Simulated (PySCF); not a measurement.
Isomers of C4H8O. Method used: TDDFT PBE0/def2-SVPD, vertical, gas phase, core orbitals frozen in the response (PySCF 2.14.0, density-fitted response routines). Geometries: GFN2-xTB; one conformer of each isolated species. Triplets are in the Tamm–Dancoff approximation.

A. `C1CCOC1` (tetrahydrofuran)
B. `CCC(C)=O` (2-butanone)
C. `CC(C)C=O` (isobutyraldehyde)
D. `C/C=C\CO` ((Z)-2-buten-1-ol)

Lowest singlet levels (six at most, fewer where fewer were computed) with oscillator strengths:

1. 188 nm (f 0.011); 166 nm (f 0.000); 165 nm (f 0.000); 163 nm (f 0.002); 153 nm (f 0.015); 148 nm (f 0.000); T1 6.49 eV
2. 188 nm (f 0.085); 183 nm (f 0.024); 175 nm (f 0.050); 172 nm (f 0.110); 169 nm (f 0.078); 162 nm (f 0.080); T1 4.28 eV
3. 289 nm (f 0.000); 176 nm (f 0.007); 163 nm (f 0.047); 161 nm (f 0.003); 156 nm (f 0.005); 156 nm (f 0.029); T1 3.64 eV
4. 273 nm (f 0.000); 186 nm (f 0.018); 164 nm (f 0.007); 155 nm (f 0.015); 151 nm (f 0.002); 149 nm (f 0.002); T1 3.93 eV

**Question.** Which spectrum belongs to which structure?

**Answer.** 1 = A, 2 = D, 3 = C, 4 = B.
- A: S1 at 6.60 eV, HOMO→LUMO (97%); Löwdin shares by element: HOMO oxygen 57%, carbon 20% or more, hydrogen 6% or more (atoms not listed hold the other 16%); LUMO carbon 50% (atoms not listed hold the other 50%); HOMO -7.07 and LUMO 0.72 eV; point group C2, 3 of its 6 listed states under f = 0.0005.
- B: S1 at 4.54 eV, HOMO→LUMO (98%); S1 has the pattern of n→π* at C=O; HOMO -7.27 and LUMO -0.39 eV.
- C: S1 at 4.29 eV, HOMO→LUMO (98%); S1 has the pattern of n→π* at C=O; HOMO -7.38 and LUMO -0.73 eV.
- D: S1 at 6.60 eV, HOMO→LUMO (49%), HOMO→LUMO+1 (29%), HOMO-1→LUMO (17%); Löwdin shares by element: HOMO carbon 77% (atoms not listed hold the other 23%); LUMO carbon 64% or more, oxygen 7% (atoms not listed hold the other 29%); HOMO -7.16 and LUMO 0.23 eV.
A and D have S1 within 0.01 eV of each other; their strongest listed levels stand at 8.09 eV (f 0.015) and 7.20 eV (f 0.110).

Cost: 4 timed runs behind this (TDDFT PBE0/def2-SVPD; inputs of 13 atoms) needed 14 to 19 s of wall time each, on one thread of Intel Xeon Platinum 8259CL (where recorded). Some hosts were shared with other jobs.
